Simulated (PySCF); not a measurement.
C5H8O.
SMILES: `C1C[C@@H]2O[C@@H]2C1`

A PySCF run (density fitting, gas phase, GFN2-xTB geometry) gave HOMO -7.37 eV, LUMO 0.52 eV, dipole 1.97 D and E = -270.351 Eh.

Problem. Which of these levels was it?
A. B3LYP/def2-SVPD
B. PBE0/pcSseg-1
C. B97-2/pcSseg-1

Solution. A. It is B3LYP/def2-SVPD. All candidates on this geometry:

| level and settings | kind | basis functions | SCF cycles | E (Eh) | HOMO (eV) | LUMO (eV) | dipole (D) |
| --- | --- | --- | --- | --- | --- | --- | --- |
| B3LYP/def2-SVPD | global hybrid | 187 | 13 | -270.3507 | -7.37 | 0.52 | 1.97 |
| B97-2/pcSseg-1, grid level 4 | global hybrid | 142 | 12 | -270.4082 | -7.25 | 1.59 | 1.94 |
| PBE0/pcSseg-1 | global hybrid | 142 | 12 | -270.1887 | -7.54 | 1.57 | 1.95 |

The nearest other candidate, by the summed differences of HOMO and LUMO, is B97-2/pcSseg-1: its HOMO differs by +0.12 eV and its LUMO by +1.07 eV. Cycle counts include a coarse-grid stage where the run had one.

Timing: 3 timed runs behind this (inputs of 14 atoms) took 10 to 21 s of wall time each, on one thread of Intel Xeon 6975P-C (where recorded). Some hosts were shared with other jobs.
